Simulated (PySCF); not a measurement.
**CHCl2F (dichlorofluoromethane) at 6 levels**

Wanted: a comparison of 6 runs (B2PLYP/def2-SVPD, M06-L/def2-SVPD, SVWN5/def2-SVPD, r2SCAN/def2-SVPD, wB97M-V/def2-SVPD, CCSD(T)/def2-SVPD) of CHCl2F (dichlorofluoromethane). Input form: a Python script.

The calculation is run with PySCF 2.14.0.

2 further runs of the same task are left out: 2 set aside as unsound or not needed. Runs told in other sessions of the task aren't counted.

### 1 Starting point

The species is CHCl2F (5 atoms), meant as a singlet with charge 0. SMILES: `FC(Cl)Cl`. The F1–C2 distance was set to 2.011 Å, away from the relaxed value. At this shape a bond of the SMILES string is far longer than usual.

Bond lengths: C2–Cl3 1.759 Å, C2–Cl4 1.759 Å, C2–H5 1.088 Å. Angles: Cl3–C2–Cl4 111.6°, Cl3–C2–H5 108.4°, Cl4–C2–H5 108.4°. A long bond or contact: F1–C2 2.011 Å.

### 2 A single-point energy at B2PLYP/def2-SVPD (run 1)

The input, job.py:

```python
from pyscf import gto, dft, mp

mol = gto.Mole()
mol.atom = '''
F     -1.680186     0.281666     3.458734
C      0.012094     0.187839     0.058015
Cl     2.758811    -1.675809     0.239806
Cl    -2.117249    -0.992484    -2.205499
H      0.556713     2.090793    -0.496053
'''
mol.max_memory = 1860
mol.unit = 'bohr'
mol.basis = 'def2-svpd'
mol.verbose = 3
mol.build()

mf = dft.RKS(mol)
mf.xc = '0.53*HF + 0.47*B88, 0.73*LYP'
mf.grids.level = 5
mf.conv_tol = 1e-10
mf.kernel()
if not mf.converged:
    mf = mf.newton().run(mf.mo_coeff, mf.mo_occ)

pt = mp.MP2(mf, frozen=12).run()
e_tot = mf.e_tot + 0.27 * pt.e_corr
print('PT2 part  %.8f' % (0.27 * pt.e_corr))
print('E = %.10f Eh' % e_tot)
```

Command:

```sh
$ OMP_NUM_THREADS=1 python job.py
```

The program printed:

```text
converged SCF energy = -1057.84884179226
E(RMP2) = -1058.68676541456  E_corr = -0.837923622298925
E(SCS-RMP2) = -1058.65992011284  E_corr = -0.811078320579844
PT2 part  -0.22623938
E = -1058.0750811703 Eh
```

It took 7.8 s on 1 thread of AMD EPYC 9R45 (Zen 5), shared host; peak memory 0.55 GiB.

### 3 A single-point energy at M06-L/def2-SVPD (run 2)

The input, input.py:

```python
from pyscf import gto, dft

mol = gto.M(
    atom='''
F       -0.889116       0.149051       1.830283
C        0.006400       0.099400       0.030700
Cl       1.459900      -0.886800       0.126900
Cl      -1.120400      -0.525200      -1.167100
H        0.294600       1.106400      -0.262500
''',
    basis='def2-svpd',
    charge=0,
    max_memory=1860,
    verbose=3,
)

mf = dft.RKS(mol)
mf.xc = 'm06-l'
mf.conv_tol = 1e-10
mf.grids.level = 5
mf.kernel()
if not mf.converged:
    mf = mf.newton().run(mf.mo_coeff, mf.mo_occ)

etot = mf.e_tot
print(f'total energy: {etot:.8f} hartree')
```

Command:

```sh
$ OMP_NUM_THREADS=1 python input.py
```

The program printed:

```text
converged SCF energy = -1058.45728853036
total energy: -1058.45728853 hartree
```

Run time: 15 s. Hardware: 1 thread of AMD EPYC 9R45 (Zen 5), shared host; peak memory 0.57 GiB.

Runs 3 to 5 aren't shown in full; the table further down has their settings and results.

### 4 The energy at CCSD(T)/def2-SVPD (run 6)

The input, job.py:

```python
from pyscf import gto, cc

mol = gto.M(
    atom='''
F   -0.889116   0.149051   1.830283
C    0.006400   0.099400   0.030700
Cl   1.459900  -0.886800   0.126900
Cl  -1.120400  -0.525200  -1.167100
H    0.294600   1.106400  -0.262500
''',
    max_memory=1860,
    charge=0,
    basis='def2-svpd',
    verbose=3,
)

mf = mol.RHF()
mf.conv_tol = 1e-10
mf.kernel()
if not mf.converged:
    mf = mf.newton().run(mf.mo_coeff, mf.mo_occ)

mycc = cc.CCSD(mf, frozen=12)
mycc.kernel()
e_t = mycc.ccsd_t()
energy = mycc.e_tot + e_t
print('E = %.10f Eh' % energy)
```

Command:

```sh
$ OMP_NUM_THREADS=1 python job.py
```

The program printed:

```text
converged SCF energy = -1056.3585804492
E(CCSD) = -1057.04779558355  E_corr = -0.6892151343460209
CCSD(T) correction = -0.0286638076595494
E = -1057.0764593912 Eh
```

It took 23 s on 1 thread of AMD EPYC 9R45 (Zen 5), shared host; peak memory 0.69 GiB.

### 5 All runs side by side

| run | level | frozen core orbitals | nlc grid | energy (Eh) | dipole moment (D) of the reference | HOMO energy (eV) | LUMO energy (eV) | wall time |
| --- | --- | --- | --- | --- | --- | --- | --- | --- |
| 1 | B2PLYP/def2-SVPD | 12 | – | -1058.075081 | 4.10 | -11.22 | -2.53 | 7.8 s |
| 2 | M06-L/def2-SVPD | – | – | -1058.457289 | 3.67 | -8.27 | -4.77 | 15 s |
| 3 | SVWN5/def2-SVPD | – | – | -1054.530551 | 3.81 | -7.98 | -5.06 | 4.8 s |
| 4 | r2SCAN/def2-SVPD | – | – | -1058.351755 | 3.77 | -8.30 | -4.80 | 13 s |
| 5 | wB97M-V/def2-SVPD | – | 1 | -1058.384830 | 3.93 | -12.25 | -1.80 | 49 s |
| 6 | CCSD(T)/def2-SVPD | 12 | – | -1057.076459 | 4.53 | -13.35 | 0.07 | 23 s |

### 6 Summary of results

```
                                           quantity           value
                                run 6: total energy  -1057.07646 Eh
        run 6: dipole moment (Hartree–Fock density)          4.53 D
         run 6: HOMO energy (Hartree–Fock orbitals)       -13.35 eV
         run 6: LUMO energy (Hartree–Fock orbitals)         0.07 eV
       run 6: HOMO–LUMO gap (Hartree–Fock orbitals)        13.41 eV
run 6: correlation energy (12 core orbitals frozen)      -717.9 mEh
                              run 6: (T) correction      -28.66 mEh
                               run 6: T1 diagnostic           0.023
```

In words: Over runs 1, 2, 3, 4, 5 the dipole moment (its size) runs from 3.67 D (M06-L/def2-SVPD) to 4.10 D (B2PLYP/def2-SVPD). A double hybrid's value is that of its SCF part. Over runs 1, 2, 3, 4, 5 the HOMO–LUMO gap runs from 2.92 eV (SVWN5/def2-SVPD) to 10.45 eV (wB97M-V/def2-SVPD). Totals of different functionals can't be ranked against each other. In all runs a closed-shell determinant meets a far-stretched bond; if it breaks into open shells, such a determinant describes it badly, and no broken-symmetry solution was shown. All runs together took 1.9 min, the longest 49 s.
